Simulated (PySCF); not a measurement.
C₄H₂N₂.
Numbering: `[H]/[N:6]=[CH:5]/[C:4]#[C:3][C:2]#[N:1]` (hydrogens: H7 on C5; H8 on N6)

Cartesian coordinates in Å at the GFN2-xTB level; atoms count from 1:
```xyz
8
C4H2N2 angstrom
N      3.7938    0.0664    0.5728
C      2.6615    0.0476    0.3775
C      1.3218    0.0277    0.1394
C      0.1285    0.0109   -0.0724
C     -1.2507   -0.0002   -0.3719
N     -2.1079   -0.1311    0.5412
H     -1.4602    0.1152   -1.4471
H     -3.0777   -0.1269    0.2359
```

Method used: B3LYP/def2-SVPD in PySCF (dipole) on a GFN2-xTB geometry, gas phase.

Take the most abundant isotopes and a rigid rotor. 

(1) Give the principal moments of inertia and the rotational constants in GHz.

(2) What kind of rotor is it?

(3) Is it planar, by Δ = Ic − Ia − Ib?

(4) List the rotational levels J(Ka,Kc) to J = 3 (K).

(5) Which lines would a microwave search look for?

(6) Estimate the classical rotational partition function at 25 K, 100 K and 298.15 K.

Results:

(1) Ia = 9.88, Ib = 365.92, Ic = 375.81 u·Å²; 505379 MHz·u·Å²/I gives 51128, 1381 and 1345 MHz, that is A = 51.128, B = 1.3811, C = 1.3448 GHz.

(2) A near-prolate asymmetric top. Ray's parameter κ = (2B − A − C)/(A − C) = -0.999; −1 is the prolate and +1 the oblate limit.

(3) Planar: Δ = Ic − Ia − Ib = 0.00 u·Å². For a rigid frame Δ = −2 Σ m c², so it vanishes when all atoms lie in the ab plane; here none is more than 0.01 Å from it.

(4) Above 0(0,0), as E/k:
J = 1: 1(0,1) 0.131, 1(1,1) 2.518, 1(1,0) 2.520
J = 2: 2(0,2) 0.392, 2(1,2) 2.778, 2(1,1) 2.783, 2(2,1) 9.946, 2(2,0) 9.946
J = 3: 3(0,3) 0.785, 3(1,3) 3.168, 3(1,2) 3.178, 3(2,2) 10.338, 3(2,1) 10.338, 3(3,1) 22.280, 3(3,0) 22.280
Those of J = 1 are B + C, A + C and A + B.

(5) The dipole components are |μa| = 4.22 D, |μb| = 2.16 D, |μc| = 0.00 D; the mirror of this Cs structure is the ab plane, so μc vanishes by symmetry and there are no c-type lines. Intensities carry the squares of the components, which stand as 1.00 : 0.26 (a : b). Some lines, for components of 0.1 D or more:

```tsv
type	branch	J(Ka,Kc)	MHz	lower level (cm⁻¹)
a	R	2(1,2) ← 1(1,1)	5415	1.750
a	R	2(0,2) ← 1(0,1)	5452	0.091
a	R	2(1,1) ← 1(1,0)	5488	1.752
a	R	3(1,3) ← 2(1,2)	8123	1.931
a	R	3(0,3) ← 2(0,2)	8178	0.273
a	R	3(2,2) ← 2(2,1)	8178	6.913
a	R	3(2,1) ← 2(2,0)	8178	6.913
a	R	3(1,2) ← 2(1,1)	8232	1.935
b	Q	1(1,0) ← 1(0,1)	49783	0.091
b	Q	2(1,1) ← 2(0,2)	49819	0.273
b	Q	3(1,2) ← 3(0,3)	49874	0.546
b	R	1(1,1) ← 0(0,0)	52473	0.000
b	R	2(1,2) ← 1(0,1)	55162	0.091
b	R	3(1,3) ← 2(0,2)	57834	0.273
b	Q	3(2,1) ← 3(1,2)	149186	2.209
b	Q	2(2,0) ← 2(1,1)	149240	1.935
b	Q	2(2,1) ← 2(1,2)	149349	1.931
b	Q	3(2,2) ← 3(1,3)	149404	2.202
b	R	2(2,1) ← 1(1,0)	154728	1.752
b	R	2(2,0) ← 1(1,1)	154765	1.750
b	R	3(2,2) ← 2(1,1)	157418	1.935
b	R	3(2,1) ← 2(1,2)	157527	1.931
b	Q	3(3,0) ← 3(2,1)	248824	7.185
b	Q	3(3,1) ← 3(2,2)	248825	7.185
b	R	3(3,1) ← 2(2,0)	257002	6.913
b	R	3(3,0) ← 2(2,1)	257002	6.913
```

(6) Point group Cs, symmetry number σ = 1; q = (√π/σ)·√((kT/h)³/(ABC)), k/h = 20836.6 MHz/K: 2160 at 25 K, 17300 at 100 K, 89100 at 298.15 K.

GFN2-xTB frequencies: not computed here. Zero-point vibration and centrifugal distortion are left out. Quadrupole hyperfine structure (14N) is left out.

The run took 8.7 s on an Arm Neoverse V1 with one thread, shared host, and the process peaked at 0.52 GiB of memory. This is the B3LYP/def2-SVPD job that gave the dipole, with the excitations it also computed.
